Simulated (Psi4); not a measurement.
# r2SCAN/6-311+G(d,p) (ints tolerance 1e-06, sweep point 3) run of CHF3 (trifluoromethane), part 2 of 2

Psi4 1.11. The steps go on from the part before.

## (3) The doublet cation at the same level

The input, job.dat:

```
memory 1600 mb

molecule system {
  1 2
  F     -1.26171344    -0.62812607     2.03156897
  C      0.03581031     0.10319794     0.01285014
  F      1.96988831    -1.46440547    -0.29748069
  F     -1.45748907    -0.07326468    -1.99628778
  H      0.71350389     2.06261717     0.24934936
  units bohr
  symmetry c1
}

set {
  basis 6-311+G**
  reference uks
  puream true
  scf_type direct
  dft_radial_points 99
  dft_spherical_points 590
  ints_tolerance 1e-06
  maxiter 150
}

e_tot = energy('r2scan')
```

Command:

```sh
$ psi4 -n 1 job.dat job.out
```

job.out:

```text
Psi4 1.11 release

   => Loading Basis Set <=

    Name: 6-311+G**
    Role: ORBITAL
    Keyword: BASIS

         ---------------------------------------------------------
                                   SCF
                              UKS Reference
                        1 Threads,   1525 MiB Core
         ---------------------------------------------------------

  ==> Geometry <==

    Molecular point group: c1
    Full point group: C1

    Geometry (in Bohr), charge = 1, multiplicity = 2:

       Center              X                  Y                   Z               Mass
    ------------   -----------------  -----------------  -----------------  -----------------
         F           -1.074764937612    -0.087727535576     2.096935702094    18.998403162730
         C            0.222758812388     0.643596474424     0.078216872094    12.000000000000
         F            2.156836812388    -0.924006935576    -0.232113957906    18.998403162730
         F           -1.270540567612     0.467133854424    -1.930921047906    18.998403162730
         H            0.900452392388     2.603015704424     0.314716092094     1.007825032230

  Running in c1 symmetry.

  Rotational constants: A =      0.34820  B =      0.34814  C =      0.19125 [cm^-1]
  Rotational constants: A =  10438.85331  B =  10437.01953  C =   5733.48371 [MHz]
  Nuclear repulsion =  134.276545968703232

  Charge       = 1
  Multiplicity = 2
  Electrons    = 33
  Nalpha       = 17
  Nbeta        = 16

  ==> Algorithm <==

  SCF Algorithm Type is DIRECT.
  DIIS enabled.
  MOM disabled.
  Fractional occupation disabled.
  Guess Type is SAD.
  Energy threshold   = 1.00e-06
  Density threshold  = 1.00e-06
  Integral threshold = 1.00e-06

  ==> Primary Basis <==

  Basis Set: 6-311+G**
    Blend: 6-311+G**
    Number of shells: 44
    Number of basis functions: 94
    Number of Cartesian functions: 98
    Spherical Harmonics?: true
    Max angular momentum: 2

  ==> DFT Potential <==

   => LibXC <=

    Version 7.1.2

   => Composite Functional: R2SCAN <=

    r2SCAN Meta-GGA XC Functional  (0.1021/acs.jpclett.0c02405)

    Deriv               =              1
    GGA                 =           TRUE
    Meta                =           TRUE

    Exchange Hybrid     =          FALSE
    MP2 Hybrid          =          FALSE

   => Exchange Functionals <=

    1.0000   XC_MGGA_X_R2SCAN

   => Correlation Functionals <=

    1.0000   XC_MGGA_C_R2SCAN

   => LibXC Density Thresholds  <==

    XC_MGGA_C_R2SCAN:  1.00E-15
    XC_MGGA_X_R2SCAN:  1.00E-11

   => Molecular Quadrature <=

    Radial Scheme          =       TREUTLER
    Pruning Scheme         =           NONE
    Nuclear Scheme         =       TREUTLER

    Blocking Scheme        =         OCTREE
    BS radius alpha        =              1
    Pruning alpha          =              1
    Radial Points          =             99
    Spherical Points       =            590
    Total Points           =         283716
    Total Blocks           =           2118
    Max Points             =            256
    Max Functions          =             94
    Weights Tolerance      =       1.00E-15

   => Loading Basis Set <=

    Name: (6-311+G** AUX)
    Role: JKFIT
    Keyword: DF_BASIS_SCF

  Starting with a DF guess...

  ==> Integral Setup <==

  DFHelper Memory: AOs need 0.031 GiB; user supplied 0.031 GiB.
  SCF_SUBTYPE=INCORE selected. In-core MEM_DF algorithm will be used.
  Using in-core AOs.

  ==> MemDFJK: Density-Fitted J/K Matrices <==

    J tasked:                   Yes
    K tasked:                    No
    wK tasked:                   No
    Memory [MiB]:                31
    Algorithm:                 Core
    Schwarz Cutoff:           1E-06
    Mask sparsity (%):       6.7225
    Fitting Condition:        1E-10

   => Auxiliary Basis Set <=

  Basis Set: (6-311+G** AUX)
    Blend: HEAVY-AUG-CC-PVTZ-JKFIT
    Number of shells: 130
    Number of basis functions: 446
    Number of Cartesian functions: 559
    Spherical Harmonics?: true
    Max angular momentum: 4

  Cached 50.0% of DFT collocation blocks in 0.804 [GiB].

  Minimum eigenvalue in the overlap matrix is 2.3158128637E-03.
  Reciprocal condition number of the overlap matrix is 3.1413324662E-04.
    Using symmetric orthogonalization.

  ==> Pre-Iterations <==

  SCF Guess: Superposition of Atomic Densities via on-the-fly atomic UHF (no occupation information).

   -------------------------
    Irrep   Nso     Nmo
   -------------------------
     A         94      94
   -------------------------
    Total      94      94
   -------------------------

  ==> Iterations <==

                           Total Energy        Delta E     RMS |[F,P]|

   @DF-UKS iter SAD:  -337.98254035473497   -3.37983e+02   0.00000e+00
   @DF-UKS iter   1:  -337.67191544856047    3.10625e-01   2.66627e-03 DIIS/ADIIS
   @DF-UKS iter   2:  -337.65736108792839    1.45544e-02   3.41960e-03 DIIS/ADIIS
   @DF-UKS iter   3:  -337.68576401833309   -2.84029e-02   7.86560e-04 DIIS/ADIIS
   @DF-UKS iter   4:  -337.68780137787189   -2.03736e-03   1.06169e-04 DIIS/ADIIS
   @DF-UKS iter   5:  -337.68764483224885    1.56546e-04   2.47686e-04 DIIS/ADIIS
   @DF-UKS iter   6:  -337.68784941095385   -2.04579e-04   5.14280e-05 DIIS
   @DF-UKS iter   7:  -337.68785915620202   -9.74525e-06   6.85396e-06 DIIS
   @DF-UKS iter   8:  -337.68785935636163   -2.00160e-07   5.17039e-06 DIIS
   @DF-UKS iter   9:  -337.68785925421651    1.02145e-07   7.59216e-06 DIIS
   @DF-UKS iter  10:  -337.68785945504857   -2.00832e-07   5.18526e-07 DIIS

  DF guess converged.

  ==> DirectJK: Integral-Direct J/K Matrices <==

    J tasked:                  Yes
    K tasked:                   No
    wK tasked:                  No
    Integrals threads:           1
    Screening Type:           CSAM
    Screening Cutoff:        1E-06
    Incremental Fock:           No

   @UKS iter  11:  -337.68782248201632   -3.37688e+02   1.59504e-06 DIIS
   @UKS iter  12:  -337.68782248599052   -3.97421e-09   1.89118e-07 DIIS
  Energy and wave function converged.

  ==> Post-Iterations <==

   Electrons on quadrature grid:
      Nalpha   =   17.0000000605 ; deviation = 6.053e-08
      Nbeta    =   16.0000000547 ; deviation = 5.472e-08
      Ntotal   =   33.0000001152 ; deviation = 1.152e-07

   @Spin Contamination Metric:   4.567958575E-03
   @S^2 Expected:                7.500000000E-01
   @S^2 Observed:                7.545679586E-01
   @S   Expected:                5.000000000E-01
   @S   Observed:                5.000000000E-01

    Orbital Energies [Eh]
    ---------------------

    Alpha Occupied:

       1A    -24.882817     2A    -24.882800     3A    -24.882786
       4A    -10.636184     5A     -1.633164     6A     -1.543174
       7A     -1.543092     8A     -1.034999     9A     -0.920485
      10A     -0.895017    11A     -0.895004    12A     -0.771214
      13A     -0.771200    14A     -0.732339    15A     -0.732325
      16A     -0.726427    17A     -0.702975

    Alpha Virtual:

      18A     -0.217586    19A     -0.217407    20A     -0.206565
      21A     -0.166141    22A     -0.097986    23A     -0.082228
      24A     -0.082176    25A     -0.062729    26A      0.047693
      27A      0.047699    28A      0.058589    29A      0.058594
      30A      0.077925    31A      0.083027    32A      0.146829
      33A      0.146851    34A      0.168432    35A      0.168769
      36A      0.215114    37A      0.215135    38A      0.242758
      39A      0.317425    40A      0.317473    41A      0.432134
      42A      0.669147    43A      0.740628    44A      0.740643
      45A      0.968997    46A      0.969044    47A      1.052051
      48A      1.073104    49A      1.073129    50A      1.130453
      51A      1.140667    52A      1.173325    53A      1.173337
      54A      1.214115    55A      1.402528    56A      1.402621
      57A      1.452671    58A      1.452737    59A      1.607966
      60A      1.608222    61A      1.682074    62A      2.014386
      63A      2.355660    64A      2.575288    65A      2.575845
      66A      2.887786    67A      3.360946    68A      3.392633
      69A      3.392644    70A      3.397765    71A      3.418345
      72A      3.418362    73A      3.479453    74A      3.583020
      75A      3.583235    76A      3.806568    77A      3.884359
      78A      3.884584    79A      4.264852    80A      4.610862
      81A      4.611061    82A      5.939982    83A      5.940007
      84A      5.989970    85A      6.035872    86A      6.035881
      87A      6.055616    88A      6.167565    89A      6.471789
      90A      6.472359    91A     23.262686    92A     66.492754
      93A     66.492790    94A     66.549279

    Beta Occupied:

       1A    -24.873343     2A    -24.873334     3A    -24.873323
       4A    -10.635481     5A     -1.618435     6A     -1.524083
       7A     -1.523967     8A     -1.011044     9A     -0.895765
      10A     -0.883202    11A     -0.883180    12A     -0.748367
      13A     -0.748352    14A     -0.711461    15A     -0.711421
      16A     -0.693703

    Beta Virtual:

      17A     -0.665961    18A     -0.206295    19A     -0.206120
      20A     -0.177260    21A     -0.155173    22A     -0.092226
      23A     -0.081810    24A     -0.081757    25A     -0.044291
      26A      0.051579    27A      0.051583    28A      0.060719
      29A      0.060722    30A      0.081758    31A      0.083543
      32A      0.148319    33A      0.148337    34A      0.170619
      35A      0.173043    36A      0.217654    37A      0.217678
      38A      0.275366    39A      0.327588    40A      0.327643
      41A      0.444131    42A      0.679108    43A      0.759018
      44A      0.759025    45A      0.985047    46A      0.985107
      47A      1.061481    48A      1.100990    49A      1.100992
      50A      1.144701    51A      1.154210    52A      1.179769
      53A      1.179784    54A      1.256834    55A      1.446399
      56A      1.446470    57A      1.473397    58A      1.473464
      59A      1.654033    60A      1.654287    61A      1.704236
      62A      2.099530    63A      2.482329    64A      2.585947
      65A      2.586490    66A      2.950209    67A      3.377671
      68A      3.416742    69A      3.416774    70A      3.418809
      71A      3.445314    72A      3.445341    73A      3.506363
      74A      3.615396    75A      3.615573    76A      3.841120
      77A      3.902903    78A      3.903114    79A      4.298390
      80A      4.629872    81A      4.630039    82A      5.965344
      83A      5.965403    84A      6.028079    85A      6.063546
      86A      6.063616    87A      6.063639    88A      6.191608
      89A      6.487312    90A      6.487859    91A     23.263582
      92A     66.493848    93A     66.493882    94A     66.550376

    Final Occupation by Irrep:
              A
    DOCC [    16 ]
    SOCC [     1 ]
    NA   [    17 ]
    NB   [    16 ]

  @UKS Final Energy:  -337.68782248599052

   => Energetics <=

    Nuclear Repulsion Energy =            134.2765459687032319
    One-Electron Energy =                -724.8664623599554488
    Two-Electron Energy =                 289.5334111357472011
    DFT Exchange-Correlation Energy =     -36.6313172304854717
    Empirical Dispersion Energy =           0.0000000000000000
    VV10 Nonlocal Energy =                  0.0000000000000000
    Total Energy =                       -337.6878224859905231

  UHF NO Occupations:
  HONO-2 :   15  A 1.9993825
  HONO-1 :   16  A 1.9990768
  HONO-0 :   17  A 1.0000000
  LUNO+0 :   18  A 0.0009232
  LUNO+1 :   19  A 0.0006175
  LUNO+2 :   20  A 0.0006149
  LUNO+3 :   21  A 0.0000313

Computation Completed

Properties will be evaluated at   0.000000,   0.000000,   0.000000 [a0]

Properties computed using the SCF density matrix

 Multipole Moments:

 ------------------------------------------------------------------------------------
     Multipole            Electronic (a.u.)      Nuclear  (a.u.)        Total (a.u.)
 ------------------------------------------------------------------------------------

 L = 1.  Multiply by 2.5417464519 to convert [e a0] to [Debye]
 Dipole X            :         -0.1734928            0.5407870            0.3672943
 Dipole Y            :         -0.5020724            1.5631890            1.0611166
 Dipole Z            :         -0.0604427            0.1891236            0.1286809
 Magnitude           :                                                    1.1302355

 ------------------------------------------------------------------------------------

	total time  =         25 seconds =       0.42 minutes

    Psi4 run time: 0:00:24.71
```

Run time: 26 s. Hardware: 1 thread of AMD EPYC 9R45 (Zen 5), shared host; peak memory 1.1 GiB.

## (4) What came out

The summary covers parts 1 to 2.

Level: r2SCAN/6-311+G** (ints tolerance 1e-06, sweep point 3).

```
                                          quantity          value
                        singlet CHF3: total energy  -338.20511 Eh
                       singlet CHF3: dipole moment         1.64 D
                         singlet CHF3: HOMO energy      -10.02 eV
                         singlet CHF3: LUMO energy        0.76 eV
                       singlet CHF3: HOMO–LUMO gap       10.78 eV
                      doublet cation: total energy  -337.68782 Eh
doublet cation: HOMO energy (highest over α and β)      -18.88 eV
 doublet cation: LUMO energy (lowest over α and β)      -18.12 eV
                              doublet cation: ⟨S²⟩          0.755
vertical ionisation energy (to the doublet cation)      14.076 eV
```

In words: Removing an electron at fixed nuclei costs 14.08 eV (1358 kJ/mol). The negative HOMO energy of the first species, 10.02 eV, lies 4.05 eV below that difference.
